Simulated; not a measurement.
A run for the program: R-r2SCAN/def2-TZVPPD on H2O (SMILES O). Files ending in .json are basis or fitting sets from the Basis Set Exchange.

Input:
```yaml
crystal:
  periodic: [false, false, false]
  atoms:
    - {symbol: O, position_ang: [0.26080224, -0.08704100, 0.28512645]}
    - {symbol: H, position_ang: [0.83101260, -0.70921163, -0.17930911]}
    - {symbol: H, position_ang: [-0.61837091, -0.21400304, -0.08751087]}
basis:
  gaussian:
    orbitals: def2-TZVPPD.json
hamiltonian:
  xc: {name: r2SCAN}
scf: {lower_state_search: off}
```

The log:

```
WARN dft: RAYON_NUM_THREADS=1 ignored (pool sized by the plan → 1); use --threads N
Functional definition: r2SCAN
these checks for a lower state are left out or cut short: stability, starts, cluster_reference, orbital_swaps, neighbouring_geometries, increment
integrals: 0.01 GiB planned
302 factors; their error is unknown
mean field: 0.12 GiB planned
mean field evaluation 1: about -2074.8426 eV, gradient 5.5e1 eV
mean field evaluation 2: about -2060.5715 eV, gradient 1.0e2 eV
mean field evaluation 4: about -2079.6459 eV, gradient 8.4e-1 eV
mean field evaluation 8: about -2079.6439 eV, gradient 2.4e-2 eV
mean field -2079.64393986 eV, -76.4255051566 hartree, gradient 7.9e-6 eV, S^2 0.000000; 0 other end points of the search recorded, 0 dependent functions left out
reference -2079.64395375 eV, -76.4255056668 hartree; 5, 5 occupied and 69, 69 virtual orbitals, 302 factors
Total energy: -2079.64395375 eV, -76.4255056668 hartree
Checks for a lower state left out: stability, starts, cluster_reference, orbital_swaps, neighbouring_geometries, increment
```

The calculation finished and met its thresholds.

Cost: around 0.7 core-seconds (rough).
